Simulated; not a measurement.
Steps of a relaxation of `N=C(F)CCl` with RKS PBE-D4/def2-SVP.

```sh
$ dft run in.yaml --threads 2 --pin off --events-out ev --progress --plain --max-ram 4352MiB
```

```yaml
crystal:
  periodic: [false, false, false]
  atoms:
    - {symbol: N, position_ang: [0.557200, 0.987400, 1.204600]}
    - {symbol: C, position_ang: [0.521700, -0.100200, 0.563800]}
    - {symbol: F, position_ang: [1.341900, -1.027800, 1.002400]}
    - {symbol: C, position_ang: [-0.289000, -0.458300, -0.591500]}
    - {symbol: Cl, position_ang: [-0.829500, 0.962000, -1.528400]}
    - {symbol: H, position_ang: [-0.177000, 1.671600, 0.745900]}
    - {symbol: H, position_ang: [0.193600, -1.158500, -1.243300]}
    - {symbol: H, position_ang: [-1.226800, -0.933300, -0.209200]}
basis:
  gaussian: {orbitals: def2-SVP}
hamiltonian: {xc: pbe, dispersion: d4}
relax: {f_tol: 0.03, max_steps: 200}
```

Positions (Å) and forces (eV/Å) along the path, 8 of 8 steps:

```xyz
8
step=1 energy=-18831.0414 eV
N     0.557    0.987    1.205   -1.837    1.940   -0.711
C     0.522   -0.100    0.564    0.702    2.143    1.232
F     1.342   -1.028    1.002    0.650   -1.789   -0.069
C    -0.289   -0.458   -0.592   -1.934   -0.236   -0.154
Cl   -0.830    0.962   -1.528   -0.003    0.125   -0.203
H    -0.177    1.672    0.746    1.557   -1.307    0.889
H     0.194   -1.159   -1.243    0.643   -0.766   -0.786
H    -1.227   -0.933   -0.209    0.222   -0.111   -0.198
8
step=2 energy=-18831.2629 eV
N     0.536    1.009    1.250   -0.488    0.591   -0.976
C     0.534   -0.061    0.568   -0.004    1.164    1.169
F     1.299   -1.061    1.013    0.129   -0.730   -0.185
C    -0.311   -0.458   -0.594   -0.526   -0.329   -0.378
Cl   -0.891    0.940   -1.549   -0.004    0.063    0.027
H    -0.084    1.712    0.752    0.488   -0.637    0.536
H     0.224   -1.141   -1.268    0.214   -0.160   -0.176
H    -1.215   -0.998   -0.227    0.191    0.037   -0.016
8
step=3 energy=-18831.3208 eV
N     0.577    1.056    1.230    0.031   -0.858   -0.387
C     0.516   -0.040    0.591    0.123    0.453    0.482
F     1.262   -1.090    1.011   -0.165    0.121   -0.110
C    -0.327   -0.465   -0.598    0.153   -0.190   -0.183
Cl   -0.915    0.937   -1.549   -0.037   -0.039    0.092
H    -0.067    1.718    0.779   -0.088    0.255   -0.112
H     0.257   -1.133   -1.276   -0.084    0.216    0.222
H    -1.211   -1.040   -0.245    0.067    0.042   -0.004
8
step=4 energy=-18831.3373 eV
N     0.575    1.053    1.225    0.048   -0.458   -0.288
C     0.504   -0.043    0.598    0.076    0.271    0.244
F     1.229   -1.103    1.026   -0.131    0.057   -0.007
C    -0.325   -0.467   -0.599    0.090   -0.035   -0.074
Cl   -0.952    0.940   -1.516   -0.014   -0.063    0.048
H    -0.029    1.737    0.744   -0.057    0.101   -0.002
H     0.282   -1.105   -1.278   -0.058    0.130    0.083
H    -1.193   -1.068   -0.256    0.047   -0.004   -0.005
8
step=5 energy=-18831.3530 eV
N     0.619    1.057    1.186    0.044    0.033    0.148
C     0.476   -0.057    0.623   -0.005    0.215   -0.151
F     1.092   -1.151    1.131   -0.149    0.096   -0.146
C    -0.318   -0.451   -0.607    0.019   -0.313    0.071
Cl   -1.091    0.925   -1.455    0.118   -0.092    0.195
H     0.079    1.773    0.673    0.024   -0.009   -0.031
H     0.340   -0.987   -1.321   -0.009    0.047    0.012
H    -1.106   -1.166   -0.287   -0.042    0.023   -0.100
8
step=6 energy=-18831.3613 eV
N     0.622    1.065    1.179    0.097    0.065    0.054
C     0.474   -0.050    0.619   -0.207   -0.084   -0.030
F     1.048   -1.158    1.147    0.010    0.120   -0.039
C    -0.316   -0.466   -0.606    0.023   -0.033    0.015
Cl   -1.112    0.927   -1.405    0.042   -0.102    0.022
H     0.109    1.790    0.648    0.035   -0.083    0.014
H     0.360   -0.965   -1.332   -0.061    0.045    0.012
H    -1.094   -1.201   -0.305    0.062    0.071   -0.049
8
step=7 energy=-18831.3638 eV
N     0.635    1.065    1.179   -0.021    0.049   -0.032
C     0.460   -0.048    0.624    0.059   -0.103    0.055
F     1.037   -1.152    1.154   -0.029   -0.006   -0.041
C    -0.319   -0.465   -0.606    0.035   -0.013    0.052
Cl   -1.125    0.915   -1.400   -0.034    0.042   -0.036
H     0.127    1.788    0.643   -0.009    0.039    0.005
H     0.364   -0.949   -1.332    0.012    0.000   -0.002
H    -1.086   -1.211   -0.318   -0.012   -0.008   -0.001
8
step=8 energy=-18831.3642 eV
N     0.636    1.066    1.177    0.001   -0.001   -0.002
C     0.461   -0.050    0.626   -0.009    0.018   -0.007
F     1.033   -1.156    1.153    0.011   -0.010    0.012
C    -0.318   -0.465   -0.603   -0.012   -0.007   -0.013
Cl   -1.129    0.914   -1.400    0.003    0.004    0.005
H     0.128    1.789    0.641    0.002    0.002    0.004
H     0.368   -0.944   -1.332   -0.017   -0.005    0.017
H    -1.087   -1.212   -0.317    0.020    0.000   -0.015
```

It took 15 s on 2 threads of an Arm Neoverse V1 on a shared host, with 0.14 GiB of host memory at the peak.
